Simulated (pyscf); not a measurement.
# Routes from O=Cr(=O)=O + methane (CH₄)

Candidate steps break at most two bonds and form at most two. Each was searched with GFN2-xTB (tblite) first. Single points on ωB97X-D3(BJ)/def2-SVP structures (PySCF, gas phase). Energies: ωB97M-D3(BJ)/def2-TZVP, kJ/mol, from the separated reactants, singlet surface; ΔG‡ with ideal gas, 1 atm, RRHO with modes under 100 cm⁻¹ raised to 100, one conformer, R ln 2 for chiral ones without a mode under 150 cm⁻¹.

```tsv
products	type	ΔE‡	ΔE	ΔG‡ 298 K	ΔG‡ 900 K	ν‡ (cm⁻¹)
H₃C–Cr(=O)(=O)–OH	addition across a multiple bond or ene-type step	9.1	-181.1	41.9	119.5	1469i
H₃C–O–CrH(=O)=O	addition across a multiple bond or ene-type step	150.7	-105.2	185.1	261.0	977i
```

Row 1: On the reactant side the descent ends in an adduct with a C–Cr contact, 81.2 kJ/mol under the separated species and 85.5 kJ/mol under the saddle at ωB97X-D3(BJ)/def2-TZVP. Row 2: On the reactant side the descent ends in an adduct with a C–Cr contact, 81.2 kJ/mol under the separated species and 233.3 kJ/mol under the saddle at ωB97X-D3(BJ)/def2-TZVP. 

Plain bond fissions and candidates not yet searched are not listed, and one of them may be faster. Each barrier is that of the saddle found; lower ones may exist.
